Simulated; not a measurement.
`CCC(C)C#N` + H₂O → `CC(O)C#N` + `CC` at 400 K and 1 bar (formal hydrolysis of a C–C bond).

Gas-phase electronic energies from the program, PBE0-D4/def2-TZVP geometries. CCSD(T)/CBS is the MP2 limit (def2-TZVPP, def2-QZVPP) plus CCSD(T) − MP2 in def2-TZVPP, frozen cores. This one scheme is used for every species. One conformer a species, not always the lowest.

```
    species  CCSD(T)/CBS energy (Eh)  H − E (kJ/mol)  S (J/(mol·K))
`CCC(C)C#N`               -250.38003           379.2          381.5
        H₂O                -76.37941            69.8          198.6
 `CC(O)C#N`               -247.01644           234.9          337.6
       `CC`                -79.71954           213.5          244.3
```

H − E and S are ideal-gas, rigid-rotor, harmonic terms from PBE0-D4/def2-TZVP, for one conformer and one mirror image of each species. 1 Eh = 2625.50 kJ/mol, R = 8.31446 J/(mol·K).

Question: By hand: ΔE, ΔH, ΔS and ΔG.

Answer: ΔE = (-247.01644) + (-79.71954) − (-250.38003) − (-76.37941) = 0.02346 Eh = 61.6 kJ/mol. Δ(H − E) = 234.9 + 213.5 − 379.2 − 69.8 = -0.6, so ΔH = 61.0 kJ/mol. ΔS = 337.6 + 244.3 − 381.5 − 198.6 = 1.8 J/(mol·K). ΔG = 61.0 − 400 × (1.8)/1000 = 60.3 kJ/mol.

Question: By hand: the equilibrium constant, and the temperature at which ΔG would vanish if ΔH and ΔS stayed fixed.

Answer: log₁₀ K = −ΔG/(RT ln 10) = -7.9. ΔG = 0 at ΔH/ΔS = 33889 K, far beyond where these terms or the molecules hold.

The number of gas molecules stays the same, so ΔS is small and ΔH decides. A doubt of 5 kJ/mol in ΔE shifts log₁₀ K by 0.7 here. Other conformers and mirror images would add mixing entropy, several J/(mol·K) or more a flexible species. These are equilibria of isolated gas molecules and say nothing of rates. Largest T1 diagnostic: 0.012 (customary marks: 0.02 for closed shells, 0.045 for open ones).

Wall times of runs on species here (3 to 15 atoms): PBE0-D4/def2-TZVPP single point (4 runs), 0.2 to 16 s each on 2 threads, plus one NVIDIA H100 GPU for one of the runs; CCSD(T)/def2-QZVPP single point (2 runs), 1.4 s to 4.8 min each on 2 threads. They ran on AMD EPYC 7R13 or Arm Neoverse V1 (where recorded). Some hosts and some GPUs were shared with other jobs. The program was a development build.
